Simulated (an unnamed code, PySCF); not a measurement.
Stretching the B1–H2 bond in BH (multiplicity 1 held). Energies count from the point at 1.233 Å.


U- levels take the lowest unrestricted solution at each point, which mixes spins at long bonds. Full CI gives the lowest state of the spin. Levels need not reach the same state.

Frozen-core correlation. Rows in 6-31G* carry no dispersion term and start afresh at each structure (6-31G* with six Cartesian d functions).

Run with the unnamed code; PySCF for 6-31G* rows.

Energies in kcal/mol.

| R (Å) | R-HF/6-31G* | U-wB97X-V/cc-pVTZ | U-SCS-MP2/cc-pVTZ | FCI/cc-pVTZ |
|---|---|---|---|---|
| 0.986 | 21.8 | 21.8 | 20.1 | 21.4 |
| 1.110 | 4.0 | 4.5 | 3.6 | 4.3 |
| 1.233 | 0.0 | 0.0 | 0.0 | 0.0 |
| 1.356 | 3.4 | 2.6 | 3.3 | 2.6 |
| 1.480 | 10.7 | 8.8 | 10.1 | 8.6 |
| 1.665 | 24.6 | 21.4 | 23.1 | 20.4 |
| 1.850 | 39.4 | 35.1 | 37.2 | 32.6 |
| 2.158 | 63.3 | 57.0 | 60.7 | 50.7 |
| 2.466 | 85.0 | 71.1 | 70.4 | 64.2 |
| 2.836 | 107.7 | 78.4 | 74.9 | 74.4 |
| 3.329 | 132.3 | 81.8 | 76.7 | 80.6 |
| 3.946 | 155.0 | 82.8 | 77.2 | 82.8 |
| 4.932 | 175.3 | 83.0 | 77.4 | 83.3 |

Doubts at one or more of the structures used: a restricted determinant that unrestricted orbitals would lower (R-HF/6-31G*); a spin-contaminated determinant (U-wB97X-V/cc-pVTZ, U-SCS-MP2/cc-pVTZ).
